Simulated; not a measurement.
Input:

Input:
```yaml
crystal:
  periodic: [false, false, false]
  atoms:
    - {symbol: C, position_ang: [0.00010828, -0.00148279, -0.32151983]}
    - {symbol: C, position_ang: [-0.00039060, 0.00534905, 1.15985624]}
    - {symbol: F, position_ang: [-0.00863346, 1.24906228, -0.79005262]}
    - {symbol: F, position_ang: [1.08957641, -0.62224940, -0.78105262]}
    - {symbol: F, position_ang: [-1.08015060, -0.63766366, -0.78171222]}
    - {symbol: N, position_ang: [-0.00077674, 0.01063706, 2.30647695]}
basis:
  gaussian:
    orbitals: def2-TZVPD
hamiltonian:
  xc: {name: PBE}
magnetization: {spin_polarized: true, initial_magnetization: 2}
```

Problem. Predict the final energy.

Solution. -429.98006 Eh (PBE/def2-TZVPD, unrestricted) for the triplet of CF3CN at the given geometry. This is an excited state: the molecule's ground state is a closed-shell singlet. The basis has 231 functions.
